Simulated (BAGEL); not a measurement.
**C3H2N2 (malononitrile) at HF/STO-3G (density fitting with cc-pvqz-jkfit)**

What is the energy change on altering one bond length of C3H2N2 (malononitrile) at HF/STO-3G (density fitting with cc-pvqz-jkfit)? 

The results are computed with BAGEL 1.2.2.

1 further run of the same task is left out (set aside as unsound or not needed).

## Step 1: The molecule

The species is C3H2N2 (7 atoms), meant as a singlet with charge 0. As SMILES, `N#CCC#N`. The coordinates come from a PBE0-D4/def2-TZVP relaxation.

Bond lengths: N1–C2 1.147 Å, C2–C3 1.458 Å, C3–C4 1.458 Å, C4–N5 1.147 Å, C3–H6 1.094 Å, C3–H7 1.094 Å. Angles: N1–C2–C3 178.6°, C2–C3–C4 112.8°, C3–C4–N5 178.6°, C2–C3–H6 109.1°, C2–C3–H7 109.1°, C4–C3–H6 109.1°, C4–C3–H7 109.1°, H6–C3–H7 107.4°.

## Step 2: The energy at HF/STO-3G (density fitting with cc-pvqz-jkfit)

File input.json:

```json
{ "bagel" : [

{
  "title" : "molecule",
  "basis" : "sto-3g",
  "df_basis" : "cc-pvqz-jkfit",
  "angstrom" : true,
  "geometry" : [
    { "atom" : "N", "xyz" : [   -0.585650,   -2.221530,    0.657900 ] },
    { "atom" : "C", "xyz" : [   -0.391150,   -1.105540,    0.475580 ] },
    { "atom" : "C", "xyz" : [   -0.162590,    0.319800,    0.272420 ] },
    { "atom" : "C", "xyz" : [    0.648110,    0.600020,   -0.906290 ] },
    { "atom" : "N", "xyz" : [    1.284310,    0.847250,   -1.828590 ] },
    { "atom" : "H", "xyz" : [    0.334090,    0.732850,    1.155760 ] },
    { "atom" : "H", "xyz" : [   -1.127130,    0.827150,    0.173200 ] }
  ]
},
{
  "title" : "hf",
  "charge" : 0
},
{
  "title" : "print",
  "file" : "orbitals.molden",
  "orbitals" : true
}

]}
```

Launch:

```
$ BAGEL_NUM_THREADS=1 BAGEL input.json > input.out
```

The program printed:

```text
* using 1 threads per process

  ===============================================================
  ===============================================================

  *** Geometry ***

  { "atom" : "N", "xyz" : [     -1.106718,     -4.198083,      1.243251 ] },
  { "atom" : "C", "xyz" : [     -0.739166,     -2.089168,      0.898716 ] },
  { "atom" : "C", "xyz" : [     -0.307251,      0.604334,      0.514799 ] },
  { "atom" : "C", "xyz" : [      1.224750,      1.133873,     -1.712640 ] },
  { "atom" : "N", "xyz" : [      2.426994,      1.601070,     -3.455534 ] },
  { "atom" : "H", "xyz" : [      0.631339,      1.384886,      2.184070 ] },
  { "atom" : "H", "xyz" : [     -2.129967,      1.563087,      0.327301 ] },

  Number of auxiliary basis functions:      632

  Since a DF basis is specified, we compute 2- and 3-index integrals:
    o Being stored without compression. Storage requirement is 0.004 GB

  Number of basis functions:       27
  Number of electrons      :       34

    * METHOD: MOLECULE                             0.32

  *** RHF ***

  === Nuclear Repulsion ===
   125.4947724898

      * DIIS with orbital gradients will be used.

  === RHF iteration (sto-3g) ===
      0       -220.53306475          0.04087361           0.02
      1       -220.55812344          0.04112805           0.02
      2       -220.80205789          0.00196094           0.02
      3       -220.80385174          0.00054032           0.02
      4       -220.80398815          0.00014236           0.02
      5       -220.80399704          0.00001505           0.02
      6       -220.80399714          0.00000523           0.02
      7       -220.80399716          0.00000325           0.02
      8       -220.80399716          0.00000102           0.02
      9       -220.80399716          0.00000026           0.02
     10       -220.80399716          0.00000012           0.02
     11       -220.80399716          0.00000005           0.02
     12       -220.80399716          0.00000001           0.02
     13       -220.80399716          0.00000000           0.02
    * SCF iteration converged.

    * Permanent dipole moment:
           (    0.436982,    -0.859540,    -0.732197) a.u.

    * METHOD: HF                                   0.35

    * METHOD: PRINT                                0.00

  ===============================================================
```

It took 0.8 s on 1 thread of Arm Neoverse V1, shared host; peak memory 0.084 GiB.

## Step 3: The distorted shape

File calc.json:

```json
{ "bagel": [

{
  "title": "molecule",
  "basis": "sto-3g",
  "df_basis": "cc-pvqz-jkfit",
  "angstrom": true,
  "geometry": [
    { "atom": "N", "xyz": [      -0.991019,      -2.361647,       1.247282 ] },
    { "atom": "C", "xyz": [      -0.796519,      -1.245657,       1.064962 ] },
    { "atom": "C", "xyz": [      -0.567959,       0.179683,       0.861802 ] },
    { "atom": "C", "xyz": [       0.648110,       0.600020,      -0.906290 ] },
    { "atom": "N", "xyz": [       1.284310,       0.847250,      -1.828590 ] },
    { "atom": "H", "xyz": [      -0.071279,       0.592733,       1.745142 ] },
    { "atom": "H", "xyz": [      -1.532499,       0.687033,       0.762582 ] }
  ]
},

{
  "title": "hf"
},

{
  "title": "print",
  "file": "orbitals.molden",
  "orbitals": true
}

]}
```

Launch:

```
$ BAGEL_NUM_THREADS=1 BAGEL calc.json > calc.out
```

The program printed:

```text
* using 1 threads per process

  ===============================================================
  ===============================================================

  *** Geometry ***

  { "atom" : "N", "xyz" : [     -1.872754,     -4.462866,      2.357021 ] },
  { "atom" : "C", "xyz" : [     -1.505203,     -2.353951,      2.012487 ] },
  { "atom" : "C", "xyz" : [     -1.073287,      0.339552,      1.628570 ] },
  { "atom" : "C", "xyz" : [      1.224750,      1.133873,     -1.712640 ] },
  { "atom" : "N", "xyz" : [      2.426994,      1.601070,     -3.455534 ] },
  { "atom" : "H", "xyz" : [     -0.134698,      1.120103,      3.297840 ] },
  { "atom" : "H", "xyz" : [     -2.896003,      1.298304,      1.441071 ] },

  Number of auxiliary basis functions:      632

  Since a DF basis is specified, we compute 2- and 3-index integrals:
    o Being stored without compression. Storage requirement is 0.004 GB

  Number of basis functions:       27
  Number of electrons      :       34

    * METHOD: MOLECULE                             0.32

  *** RHF ***

  === Nuclear Repulsion ===
   113.7997893618

      * DIIS with orbital gradients will be used.

  === RHF iteration (sto-3g) ===
      0       -220.40732980          0.03812934           0.02
      1       -220.41322793          0.04030297           0.02
      2       -220.64581951          0.00371322           0.02
      3       -220.64941617          0.00227325           0.02
      4       -220.65063386          0.00050597           0.02
      5       -220.65073723          0.00013332           0.02
      6       -220.65074591          0.00004775           0.02
      7       -220.65074686          0.00000763           0.02
      8       -220.65074688          0.00000325           0.02
      9       -220.65074689          0.00000176           0.02
     10       -220.65074689          0.00000099           0.02
     11       -220.65074689          0.00000024           0.02
     12       -220.65074689          0.00000010           0.02
     13       -220.65074689          0.00000006           0.02
     14       -220.65074689          0.00000002           0.02
     15       -220.65074689          0.00000001           0.02
    * SCF iteration converged.

    * Permanent dipole moment:
           (    0.790050,    -0.622868,    -1.234542) a.u.

    * METHOD: HF                                   0.38

    * METHOD: PRINT                                0.00

  ===============================================================
```

Wall time 0.84 s (1 thread of Arm Neoverse V1, shared host); peak memory 0.084 GiB.

## Step 4: Summary of results

At HF/STO-3G (density fitting with cc-pvqz-jkfit):

```
                                                         quantity          value
                                        first shape: total energy  -220.80400 Eh
                                       first shape: dipole moment         3.08 D
                                         first shape: HOMO energy      -11.56 eV
                                         first shape: LUMO energy        8.27 eV
                                       first shape: HOMO–LUMO gap       19.83 eV
                                    distorted shape: total energy  -220.65075 Eh
                                   distorted shape: dipole moment         4.05 D
                                     distorted shape: HOMO energy      -10.84 eV
                                     distorted shape: LUMO energy        2.79 eV
                                   distorted shape: HOMO–LUMO gap       13.63 eV
energy change with the C3–C4 bond stretched from 1.458 to 2.187 Å       4.170 eV
```

What this shows: With the C3–C4 bond stretched from 1.458 to 2.187 Å the energy rises by 4.17 eV (96 kcal/mol). The first shape isn't relaxed at this level, so the change isn't measured from a minimum. The minimal basis adds a large error of its own.
